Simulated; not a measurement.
The input, for the program:

```yaml
crystal:
  periodic: [false, false, false]
  atoms:
    - {symbol: Ge, position_ang: [0.000000, 0.000000, 1.719200]}
    - {symbol: O, position_ang: [0.000000, 0.000000, -0.060500]}
    - {symbol: P, position_ang: [0.000000, 0.000000, -1.658700]}
basis:
  gaussian: {orbitals: STO-3G, point_charges: [{charge: -1.00, position_ang: [4.714, 0.062, 0.900]}]}
total_charge: 1
correlation: {method: fic_mrcisd_q, electrons: valence, active_space: {window: {electrons: 2, orbitals: 5}, states: [{multiplicity: 1, weights: [1, 0.5]}, {multiplicity: 3, weights: [1]}], root: 0}}
```

```sh
$ dft run in.yaml --threads 1 --pin off --events-out ev --progress --plain --max-ram 2393MiB
```

Log:

```
459 factors; integrals over basis functions are off by at most 5.0e-8 eV
mean field evaluation 1: about -66999.0428 eV, gradient 3.3e1 eV
mean field evaluation 2: about -66999.1091 eV, gradient 3.3e1 eV
mean field evaluation 4: about -67004.2402 eV, gradient 2.8e0 eV
mean field evaluation 8: about -67004.2851 eV, gradient 5.7e-2 eV
mean field evaluation 16: about -67004.2685 eV, gradient 4.2e-1 eV
mean field evaluation 32: about -66996.0314 eV, gradient 5.6e1 eV
mean field -67004.28369478 eV, -2462.3620086483 hartree, gradient 2.7e-6 eV, S^2 0.000000; 3 other end points of the search recorded, 0 dependent functions left out; unrestricted orbitals would lower it
reference -67004.28369478 eV, -2462.3620086483 hartree; 27, 27 occupied and 5, 5 virtual orbitals, 459 factors
state -67004.97640557 eV, -2462.3874653006 hartree
state -67004.96858222 eV, -2462.3871777976 hartree
contracted CI cycle   1: correlation 0.00000000 eV, 0.0000000000 hartree, residual 1.23e1 eV
contracted CI cycle   2: correlation -3.20747598 eV, -0.1178725682 hartree, residual 3.43e0 eV
contracted CI cycle   3: correlation -3.58775862 eV, -0.1318476973 hartree, residual 1.27e0 eV
contracted CI cycle   4: correlation -3.64587280 eV, -0.1339833540 hartree, residual 3.86e-1 eV
...
contracted CI cycle   1: correlation 0.00000000 eV, 0.0000000000 hartree, residual 1.21e1 eV
contracted CI cycle   2: correlation -3.13826684 eV, -0.1153291792 hartree, residual 3.31e0 eV
contracted CI cycle   3: correlation -3.50040076 eV, -0.1286373554 hartree, residual 1.31e0 eV
contracted CI cycle   4: correlation -3.55779560 eV, -0.1307465766 hartree, residual 3.62e-1 eV
contracted CI cycle   5: correlation -3.56202530 eV, -0.1309020152 hartree, residual 1.19e-1 eV
contracted CI cycle   6: correlation -3.56246525 eV, -0.1309181831 hartree, residual 4.34e-2 eV
contracted CI cycle   7: correlation -3.56252588 eV, -0.1309204114 hartree, residual 1.39e-2 eV
contracted CI cycle   8: correlation -3.56253165 eV, -0.1309206235 hartree, residual 5.13e-3 eV
contracted CI cycle   9: correlation -3.56253229 eV, -0.1309206470 hartree, residual 1.91e-3 eV
contracted CI cycle  10: correlation -3.56253238 eV, -0.1309206502 hartree, residual 6.62e-4 eV
state -67006.04865627 eV, -2462.4268697869 hartree; corrected -67010.09599701 eV, -2462.5756068156 hartree
WARN: 1 active orbitals are nearly empty or full. The corrections depend on them more than the energy does, and are more stable in an active space without them
Total energy: -67009.13814777 eV, -2462.5404065055 hartree
```

Natural occupations, averaged over the states: 1.0596 0.9046 0.0212 0.0145 0.0000.

Ran on 1 thread of Arm Neoverse V1, shared host: 2.2 s wall, 0.09 GiB peak host memory.
